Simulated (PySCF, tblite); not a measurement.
# C₃H₄O₂, a complex of two parts: NMR shifts, interaction energy, infrared bands, spin-spin couplings and core binding energies, part 2 of 3

tblite 0.8.0 and PySCF 2.14.0. Atoms count from 0, parts from 1.

### Step 6. Counterpoise and decomposition: PBE0-D3(BJ)/def2-TZVPD

The job: settings as JSON, then the geometry in Å.

```
{"job": {"kind": "inter", "xc": "PBE0", "basis": "def2-TZVPD", "disp": "d3bj"}, "charge": 0, "multiplicity": 1, "parts": [{"atoms": "0-2", "charge": 0, "multiplicity": 1}, {"atoms": "3-8", "charge": 0, "multiplicity": 1}]}
O      1.177911    -0.093327     0.379521
C      0.019421    -0.042831     0.354288
O     -1.138346     0.019961     0.340609
C      0.628741    -2.325108    -2.100753
C     -0.602721    -1.913339    -2.397042
H      1.505781    -1.709105    -2.310474
H      0.808808    -3.296957    -1.635710
H     -1.478662    -2.529965    -2.184640
H     -0.785613    -0.943376    -2.865156
```

With the program's defaults for keys left out, this is: PBE0-D3(BJ)/def2-TZVPD interaction energy, counterpoise and uncorrected, gas phase.

Log:

```text
part 1, own basis, geometry of the cluster
coarse grid: 3264 points
cycle   1  E = -188.3416426584  dE =  6.363e-01  |g| = 8.421e-01  |ddm| = 1.642e+00
cycle   2  E = -188.1015243053  dE =  2.401e-01  |g| = 1.473e+00  |ddm| = 1.075e+00
cycle   3  E = -188.4667199268  dE = -3.652e-01  |g| = 2.695e-02  |ddm| = 6.472e-01
cycle   4  E = -188.4668197962  dE = -9.987e-05  |g| = 1.112e-02  |ddm| = 2.907e-02
cycle   5  E = -188.4668433860  dE = -2.359e-05  |g| = 2.227e-03  |ddm| = 7.543e-03
cycle   6  E = -188.4668434358  dE = -4.977e-08  |g| = 2.020e-03  |ddm| = 1.828e-03
final grid: 33624 points
cycle   7  E = -188.4672052376  dE = -1.408e-06  |g| = 1.149e-02  |ddm| = 3.678e-02
cycle   8  E = -188.4671533073  dE =  5.193e-05  |g| = 2.084e-02  |ddm| = 1.297e-02
cycle   9  E = -188.4672254509  dE = -7.214e-05  |g| = 2.536e-03  |ddm| = 9.235e-03
cycle  10  E = -188.4672265783  dE = -1.127e-06  |g| = 3.091e-04  |ddm| = 1.208e-03
cycle  11  E = -188.4672265959  dE = -1.753e-08  |g| = 4.686e-05  |ddm| = 1.879e-04
cycle  12  E = -188.4672265963  dE = -4.267e-10  |g| = 2.652e-06  |ddm| = 3.060e-05
converged SCF energy = -188.4672265963

part 2, own basis, geometry of the cluster
coarse grid: 4656 points
cycle   1  E = -78.4974698690  dE = -1.144e-02  |g| = 2.706e-01  |ddm| = 1.585e+00
cycle   2  E = -78.4959114856  dE =  1.558e-03  |g| = 2.845e-01  |ddm| = 4.674e-01
cycle   3  E = -78.5174165132  dE = -2.151e-02  |g| = 5.038e-03  |ddm| = 2.220e-01
cycle   4  E = -78.5174242816  dE = -7.768e-06  |g| = 5.732e-04  |ddm| = 8.078e-03
final grid: 43904 points
cycle   5  E = -78.5122774484  dE = -1.848e-05  |g| = 4.800e-03  |ddm| = 9.767e-02
cycle   6  E = -78.5122769777  dE =  4.707e-07  |g| = 4.927e-03  |ddm| = 7.923e-03
cycle   7  E = -78.5122832733  dE = -6.296e-06  |g| = 1.093e-04  |ddm| = 3.785e-03
cycle   8  E = -78.5122832760  dE = -2.735e-09  |g| = 1.907e-05  |ddm| = 2.079e-04
cycle   9  E = -78.5122832761  dE = -8.035e-11  |g| = 3.552e-06  |ddm| = 3.976e-05
converged SCF energy = -78.5122832761

part 1, own basis, relaxed alone
coarse grid: 3264 points
cycle   1  E = -188.3416503902  dE =  6.362e-01  |g| = 8.422e-01  |ddm| = 1.642e+00
cycle   2  E = -188.1014286407  dE =  2.402e-01  |g| = 1.474e+00  |ddm| = 1.074e+00
cycle   3  E = -188.4667571881  dE = -3.653e-01  |g| = 2.695e-02  |ddm| = 6.467e-01
cycle   4  E = -188.4668571732  dE = -9.999e-05  |g| = 1.108e-02  |ddm| = 2.904e-02
cycle   5  E = -188.4668808994  dE = -2.373e-05  |g| = 1.800e-03  |ddm| = 7.481e-03
cycle   6  E = -188.4668813688  dE = -4.693e-07  |g| = 2.127e-04  |ddm| = 1.166e-03
final grid: 33624 points
cycle   7  E = -188.4672288757  dE = -4.654e-06  |g| = 1.028e-02  |ddm| = 3.649e-02
cycle   8  E = -188.4671979543  dE =  3.092e-05  |g| = 1.707e-02  |ddm| = 1.063e-02
cycle   9  E = -188.4672455149  dE = -4.756e-05  |g| = 3.822e-04  |ddm| = 7.149e-03
cycle  10  E = -188.4672455430  dE = -2.805e-08  |g| = 6.622e-05  |ddm| = 2.785e-04
cycle  11  E = -188.4672455435  dE = -4.884e-10  |g| = 4.347e-05  |ddm| = 4.849e-05
cycle  12  E = -188.4672455438  dE = -3.364e-10  |g| = 5.099e-06  |ddm| = 2.133e-05
converged SCF energy = -188.4672455438

part 2, own basis, relaxed alone
coarse grid: 4656 points
cycle   1  E = -78.4973588211  dE = -1.053e-02  |g| = 2.711e-01  |ddm| = 1.585e+00
cycle   2  E = -78.4957708466  dE =  1.588e-03  |g| = 2.852e-01  |ddm| = 4.692e-01
cycle   3  E = -78.5173803587  dE = -2.161e-02  |g| = 5.058e-03  |ddm| = 2.228e-01
cycle   4  E = -78.5173881884  dE = -7.830e-06  |g| = 5.786e-04  |ddm| = 8.061e-03
final grid: 43904 points
cycle   5  E = -78.5122873936  dE = -1.930e-05  |g| = 4.680e-03  |ddm| = 8.707e-02
cycle   6  E = -78.5122869691  dE =  4.244e-07  |g| = 4.798e-03  |ddm| = 8.204e-03
cycle   7  E = -78.5122929371  dE = -5.968e-06  |g| = 1.113e-04  |ddm| = 3.678e-03
cycle   8  E = -78.5122929401  dE = -2.932e-09  |g| = 2.052e-05  |ddm| = 2.632e-04
cycle   9  E = -78.5122929402  dE = -9.712e-11  |g| = 3.458e-06  |ddm| = 5.298e-05
converged SCF energy = -78.5122929402

cluster
final grid: 77528 points
cycle   1  E = -266.9807594261  dE = -8.925e-04  |g| = 9.095e-03  |ddm| = 4.274e-01
cycle   2  E = -266.9807771394  dE = -1.771e-05  |g| = 6.846e-03  |ddm| = 3.071e-02
cycle   3  E = -266.9807848080  dE = -7.669e-06  |g| = 3.648e-03  |ddm| = 5.936e-03
cycle   4  E = -266.9807870163  dE = -2.208e-06  |g| = 8.513e-04  |ddm| = 2.297e-03
cycle   5  E = -266.9807870783  dE = -6.192e-08  |g| = 6.919e-04  |ddm| = 1.169e-03
cycle   6  E = -266.9807871654  dE = -8.715e-08  |g| = 5.168e-05  |ddm| = 5.113e-04
cycle   7  E = -266.9807871659  dE = -5.142e-10  |g| = 6.127e-06  |ddm| = 6.260e-05
converged SCF energy = -266.9807871659

part 1 in the basis of the cluster
final grid: 77528 points
cycle   1  E = -188.4672561483  dE = -2.943e-05  |g| = 3.148e-04  |ddm| = 3.108e-01
cycle   2  E = -188.4672561924  dE = -4.414e-08  |g| = 5.457e-05  |ddm| = 9.970e-03
cycle   3  E = -188.4672561918  dE =  6.422e-10  |g| = 8.711e-05  |ddm| = 3.486e-04
cycle   4  E = -188.4672561930  dE = -1.238e-09  |g| = 3.544e-06  |ddm| = 3.964e-05
cycle   5  E = -188.4672561930  dE =  1.535e-12  |g| = 3.886e-06  |ddm| = 5.584e-06
converged SCF energy = -188.4672561930

part 2 in the basis of the cluster
final grid: 77528 points
cycle   1  E = -78.5123578755  dE = -7.334e-05  |g| = 6.379e-04  |ddm| = 2.693e-01
cycle   2  E = -78.5123582179  dE = -3.423e-07  |g| = 2.526e-04  |ddm| = 1.291e-02
cycle   3  E = -78.5123582298  dE = -1.195e-08  |g| = 1.711e-04  |ddm| = 9.898e-04
cycle   4  E = -78.5123582376  dE = -7.753e-09  |g| = 2.549e-06  |ddm| = 2.050e-04
cycle   5  E = -78.5123582376  dE = -3.936e-12  |g| = 1.284e-06  |ddm| = 1.423e-05
converged SCF energy = -78.5123582376

Interaction energy (kcal/mol)
  counterpoise       -1.789
  uncorrected        -1.853
  dispersion part    -1.053
  deformation         0.018
  binding            -1.770

Decomposition of the uncorrected value (kcal/mol)
  electrostatic      -2.002
  Pauli               1.779
  orbital            -0.577
  dispersion         -1.053

Charge of each part in the cluster: -0.002 0.002
```

Wall time 27 s (1 thread of Arm Neoverse V1, shared host); peak memory 0.61 GiB.

In short: -1.79 kcal/mol with counterpoise, basis-set superposition error 0.06.

### Step 7. Infrared spectrum: PBE0-D3(BJ)/def2-SVPD

The job: settings as JSON, then the geometry in Å.

```
{"job": {"kind": "irdft", "xc": "PBE0", "basis": "def2-SVPD", "disp": "d3bj", "grid": 2}, "charge": 0, "multiplicity": 1, "parts": [{"atoms": "0-2", "charge": 0, "multiplicity": 1}, {"atoms": "3-8", "charge": 0, "multiplicity": 1}]}
O      1.177911    -0.093327     0.379521
C      0.019421    -0.042831     0.354288
O     -1.138346     0.019961     0.340609
C      0.628741    -2.325108    -2.100753
C     -0.602721    -1.913339    -2.397042
H      1.505781    -1.709105    -2.310474
H      0.808808    -3.296957    -1.635710
H     -1.478662    -2.529965    -2.184640
H     -0.785613    -0.943376    -2.865156
```

With the program's defaults for keys left out, this is: PBE0-D3(BJ)/def2-SVPD harmonic vibrations by differences of gradients, gas phase.

Log:

```text
coarse grid: 7912 points
cycle   1  E = -266.5066872474  dE =  5.960e-01  |g| = 8.307e-01  |ddm| = 3.714e+00
cycle   2  E = -266.2848717055  dE =  2.218e-01  |g| = 1.404e+00  |ddm| = 1.839e+00
cycle   3  E = -266.6400631864  dE = -3.552e-01  |g| = 6.301e-02  |ddm| = 1.191e+00
cycle   4  E = -266.6409730873  dE = -9.099e-04  |g| = 2.585e-02  |ddm| = 1.224e-01
cycle   5  E = -266.6411406928  dE = -1.676e-04  |g| = 2.626e-03  |ddm| = 3.562e-02
cycle   6  E = -266.6411408714  dE = -1.787e-07  |g| = 2.581e-03  |ddm| = 4.313e-03
final grid: 77528 points
cycle   7  E = -266.6922287831  dE =  6.701e-07  |g| = 1.328e-02  |ddm| = 5.949e-02
cycle   8  E = -266.6921561237  dE =  7.266e-05  |g| = 2.393e-02  |ddm| = 2.802e-02
cycle   9  E = -266.6922597383  dE = -1.036e-04  |g| = 3.358e-03  |ddm| = 1.836e-02
cycle  10  E = -266.6922619519  dE = -2.214e-06  |g| = 5.552e-04  |ddm| = 2.879e-03
cycle  11  E = -266.6922620161  dE = -6.423e-08  |g| = 7.201e-05  |ddm| = 6.116e-04
cycle  12  E = -266.6922620173  dE = -1.188e-09  |g| = 2.016e-05  |ddm| = 1.297e-04
cycle  13  E = -266.6922620174  dE = -1.004e-10  |g| = 2.500e-06  |ddm| = 3.038e-05
converged SCF energy = -266.6922620174

mode    cm-1     km/mol
  1     -17.8      0.01
  2      63.3      0.02
  3      67.2      0.11
  4      74.6      0.23
  5     106.5      0.14
  6     670.4     54.92
  7     685.1     27.78
  8     817.9      0.15
  9     973.1    101.74
 10     983.7      0.13
 11    1057.6      0.01
 12    1213.1      0.03
 13    1361.8      0.06
 14    1411.5      0.16
 15    1437.6     12.10
 16    1704.1      0.15
 17    2499.1    582.86
 18    3147.2      8.08
 19    3163.1      0.01
 20    3238.2      0.05
 21    3263.6      9.02
```

Run time: 7.7 min. Hardware: 1 thread of Arm Neoverse V1, shared host; peak memory 0.66 GiB.

The strongest bands and the atoms that carry them:

```
cm⁻¹  km/mol                               atoms
 670    54.9           C1 72 %, O0 14 %, O2 14 %
 685    27.8           C1 73 %, O0 14 %, O2 14 %
 973   101.7  H7 22 %, H8 22 %, H5 21 %, H6 20 %
1438    12.1  H5 23 %, H6 22 %, H8 22 %, H7 22 %
2499   582.9           C1 73 %, O2 14 %, O0 14 %
3264     9.0  H5 24 %, H6 23 %, H7 22 %, H8 20 %
```

Strongest bands of the parts alone (cm⁻¹, km/mol): part 1: 684 (33), 684 (33), 2501 (717); part 2: 970 (95), 1438 (12), 3261 (12).

On forming the cluster at 298.15 K and 1 atm (harmonic, kcal/mol): zero-point energy +0.42, all enthalpy terms beyond the electronic energy +0.31, −TΔS +7.05. 1 imaginary mode is left out of these sums, so they are rough.

### Step 8. J couplings: B3LYP/pcJ-1

The job: settings as JSON, then the geometry in Å.

```
{"job": {"kind": "j", "xc": "B3LYP", "basis": "pcJ-1"}, "charge": 0, "multiplicity": 1, "parts": [{"atoms": "0-2", "charge": 0, "multiplicity": 1}, {"atoms": "3-8", "charge": 0, "multiplicity": 1}]}
O      1.177911    -0.093327     0.379521
C      0.019421    -0.042831     0.354288
O     -1.138346     0.019961     0.340609
C      0.628741    -2.325108    -2.100753
C     -0.602721    -1.913339    -2.397042
H      1.505781    -1.709105    -2.310474
H      0.808808    -3.296957    -1.635710
H     -1.478662    -2.529965    -2.184640
H     -0.785613    -0.943376    -2.865156
```

Level: B3LYP/pcJ-1 indirect spin-spin coupling, non-relativistic, gas phase.

Log:

```text
coarse grid: 7912 points
cycle   1  E = -266.9669643338  dE =  6.101e-01  |g| = 9.523e-01  |ddm| = 2.470e+00
cycle   2  E = -266.6494838915  dE =  3.175e-01  |g| = 1.682e+00  |ddm| = 1.120e+00
cycle   3  E = -267.1290567578  dE = -4.796e-01  |g| = 8.771e-02  |ddm| = 7.074e-01
cycle   4  E = -267.1305557027  dE = -1.499e-03  |g| = 4.294e-02  |ddm| = 8.621e-02
cycle   5  E = -267.1309777059  dE = -4.220e-04  |g| = 5.806e-03  |ddm| = 2.859e-02
cycle   6  E = -267.1309817306  dE = -4.025e-06  |g| = 3.951e-03  |ddm| = 4.659e-03
cycle   7  E = -267.1309841264  dE = -2.396e-06  |g| = 1.442e-03  |ddm| = 2.355e-03
final grid: 77528 points
cycle   8  E = -267.1918015627  dE = -1.213e-04  |g| = 7.361e-03  |ddm| = 1.317e-02
cycle   9  E = -267.1917792758  dE =  2.229e-05  |g| = 1.330e-02  |ddm| = 9.211e-03
cycle  10  E = -267.1918093979  dE = -3.012e-05  |g| = 2.649e-03  |ddm| = 6.596e-03
cycle  11  E = -267.1918105697  dE = -1.172e-06  |g| = 9.533e-04  |ddm| = 1.655e-03
cycle  12  E = -267.1918107065  dE = -1.368e-07  |g| = 3.265e-04  |ddm| = 4.993e-04
cycle  13  E = -267.1918107288  dE = -2.226e-08  |g| = 9.311e-06  |ddm| = 1.820e-04
cycle  14  E = -267.1918107288  dE = -1.512e-11  |g| = 3.534e-06  |ddm| = 8.481e-06
converged SCF energy = -267.1918107288

Indirect spin-spin couplings (Hz)
  i      j    bonds     total        FC       PSO       DSO        SD
  0 O    1 C    1     18.862    16.876     5.120    -0.076    -3.058
  0 O    2 O    2      3.128    -6.853     3.448    -0.089     6.622
  0 O    3 C   99     -0.280    -0.341     0.041    -0.016     0.036
  0 O    4 C   99     -0.196    -0.150     0.012     0.007    -0.065
  0 O    5 H   99     -0.389    -0.377     0.056    -0.112     0.043
  0 O    7 H   99      0.173     0.137    -0.050     0.108    -0.022
  0 O    8 H   99      0.193     0.154     0.028     0.037    -0.027
  1 C    2 O    1     18.823    16.876     5.105    -0.075    -3.083
  2 O    3 C   99     -0.237    -0.173     0.009     0.009    -0.082
  2 O    4 C   99     -0.169    -0.235     0.035    -0.015     0.047
  2 O    5 H   99      0.206     0.159    -0.006     0.085    -0.032
  2 O    6 H   99      0.181     0.150    -0.026     0.076    -0.018
  2 O    8 H   99     -0.207    -0.215     0.041    -0.055     0.022
  3 C    4 C    1     77.778    83.837   -10.217     0.088     4.070
  3 C    5 H    1    167.936   166.668     0.369     0.515     0.384
  3 C    6 H    1    166.813   165.531     0.409     0.499     0.374
  3 C    7 H    2     -1.660     0.204    -1.232    -0.623    -0.008
  3 C    8 H    2     -1.335     0.532    -1.245    -0.613    -0.009
  4 C    5 H    2     -1.495     0.363    -1.237    -0.613    -0.008
  4 C    6 H    2     -1.569     0.302    -1.240    -0.622    -0.009
  4 C    7 H    1    167.917   166.643     0.392     0.501     0.380
  4 C    8 H    1    166.573   165.279     0.403     0.516     0.375
  5 H    6 H    2      2.769     2.340     3.699    -3.481     0.210
  5 H    7 H    3     20.626    20.903     2.746    -3.307     0.283
  5 H    8 H    3     12.728    13.263     0.314    -0.809    -0.040
  6 H    7 H    3     12.774    13.318     0.366    -0.874    -0.036
  6 H    8 H    3     20.624    20.903     2.749    -3.311     0.283
  7 H    8 H    2      2.726     2.294     3.693    -3.472     0.211

== part 1 alone, relaxed ==
coarse grid: 3264 points
cycle   1  E = -188.4046290040  dE =  6.314e-01  |g| = 9.129e-01  |ddm| = 1.755e+00
cycle   2  E = -188.0885596386  dE =  3.161e-01  |g| = 1.660e+00  |ddm| = 1.027e+00
cycle   3  E = -188.5480607112  dE = -4.595e-01  |g| = 3.865e-02  |ddm| = 6.708e-01
cycle   4  E = -188.5482690449  dE = -2.083e-04  |g| = 1.689e-02  |ddm| = 3.284e-02
cycle   5  E = -188.5483248083  dE = -5.576e-05  |g| = 1.850e-03  |ddm| = 1.032e-02
cycle   6  E = -188.5483252507  dE = -4.424e-07  |g| = 2.234e-04  |ddm| = 6.809e-04
final grid: 33624 points
cycle   7  E = -188.5921881714  dE = -8.337e-05  |g| = 5.402e-03  |ddm| = 7.291e-03
cycle   8  E = -188.5921799310  dE =  8.240e-06  |g| = 8.647e-03  |ddm| = 5.058e-03
cycle   9  E = -188.5921919229  dE = -1.199e-05  |g| = 5.678e-04  |ddm| = 3.553e-03
cycle  10  E = -188.5921919757  dE = -5.284e-08  |g| = 1.138e-04  |ddm| = 2.529e-04
cycle  11  E = -188.5921919771  dE = -1.383e-09  |g| = 7.410e-05  |ddm| = 8.156e-05
cycle  12  E = -188.5921919781  dE = -9.723e-10  |g| = 7.794e-06  |ddm| = 3.631e-05
converged SCF energy = -188.5921919781

Indirect spin-spin couplings (Hz)
  i      j    bonds     total        FC       PSO       DSO        SD
  0 O    1 C    1     20.033    17.972     5.146    -0.067    -3.018
  0 O    2 O    2      3.571    -6.749     3.592    -0.092     6.820
  1 C    2 O    1     20.034    17.973     5.146    -0.067    -3.018

== part 2 alone, relaxed ==
coarse grid: 4656 points
cycle   1  E = -78.5584332351  dE = -2.458e-02  |g| = 2.931e-01  |ddm| = 1.737e+00
cycle   2  E = -78.5539389180  dE =  4.494e-03  |g| = 3.238e-01  |ddm| = 4.542e-01
cycle   3  E = -78.5816432454  dE = -2.770e-02  |g| = 4.393e-03  |ddm| = 2.339e-01
cycle   4  E = -78.5816469393  dE = -3.694e-06  |g| = 5.375e-04  |ddm| = 3.307e-03
final grid: 43904 points
cycle   5  E = -78.5986263002  dE = -3.677e-05  |g| = 3.824e-03  |ddm| = 9.450e-03
cycle   6  E = -78.5986255504  dE =  7.498e-07  |g| = 4.181e-03  |ddm| = 5.502e-03
cycle   7  E = -78.5986300858  dE = -4.535e-06  |g| = 7.065e-05  |ddm| = 2.895e-03
cycle   8  E = -78.5986300862  dE = -4.339e-10  |g| = 8.487e-06  |ddm| = 4.217e-05
converged SCF energy = -78.5986300862

Indirect spin-spin couplings (Hz)
  i      j    bonds     total        FC       PSO       DSO        SD
  0 C    1 C    1     79.431    85.378   -10.193     0.068     4.178
  0 C    2 H    1    166.756   165.462     0.488     0.435     0.372
  0 C    3 H    1    166.767   165.473     0.488     0.435     0.372
  0 C    4 H    2     -1.653     0.229    -1.193    -0.680    -0.010
  0 C    5 H    2     -1.648     0.234    -1.193    -0.680    -0.010
  1 C    2 H    2     -1.650     0.232    -1.193    -0.680    -0.010
  1 C    3 H    2     -1.648     0.234    -1.193    -0.680    -0.010
  1 C    4 H    1    166.756   165.461     0.488     0.435     0.372
  1 C    5 H    1    166.779   165.485     0.488     0.435     0.372
  2 H    3 H    2      2.814     2.414     3.898    -3.707     0.209
  2 H    4 H    3     20.504    20.807     2.885    -3.477     0.290
  2 H    5 H    3     12.659    13.238     0.504    -1.043    -0.040
  3 H    4 H    3     12.662    13.241     0.503    -1.042    -0.040
  3 H    5 H    3     20.505    20.808     2.885    -3.477     0.290
  4 H    5 H    2      2.820     2.420     3.899    -3.708     0.209
```

Wall time 30 s (1 thread of Arm Neoverse V1, shared host); peak memory 0.8 GiB.

Couplings of 1 Hz or more over one to four bonds, nine at most for each number (isotopes 13C, 1H, 17O):

```
 pair  bonds  J (Hz)  Fermi contact (Hz)  dihedral (°)
C3–H5      1   167.9               166.7             –
C4–H7      1   167.9               166.6             –
C3–H6      1   166.8               165.5             –
C4–H8      1   166.6               165.3             –
C3–C4      1    77.8                83.8             –
O0–C1      1    18.9                16.9             –
C1–O2      1    18.8                16.9             –
O0–O2      2     3.1                -6.9             –
H5–H6      2     2.8                 2.3             –
H7–H8      2     2.7                 2.3             –
C3–H7      2    -1.7                 0.2             –
C4–H6      2    -1.6                 0.3             –
C4–H5      2    -1.5                 0.4             –
C3–H8      2    -1.3                 0.5             –
H5–H7      3    20.6                20.9          -180
H6–H8      3    20.6                20.9          -180
H6–H7      3    12.8                13.3             0
H5–H8      3    12.7                13.3             0
```

Quadrupole couplings from the field gradients of the same density:

| atom | isotope | eQq/h (MHz) | η |
| --- | --- | --- | --- |
| O0 | 17O | -4.153 | 0.02 |
| O2 | 17O | -4.125 | 0.02 |

Against the parts alone, each relaxed by itself:

```csv
pair,alone (Hz),in the cluster,change (Hz)
C3–C4,79.4,77.8,-1.7
C1–O2,20.0,18.8,-1.2
C3–H5,166.8,167.9,+1.2
O0–C1,20.0,18.9,-1.2
C4–H7,166.8,167.9,+1.2
O0–O2,3.6,3.1,-0.4
```

(Continued in part 3 of 3.)
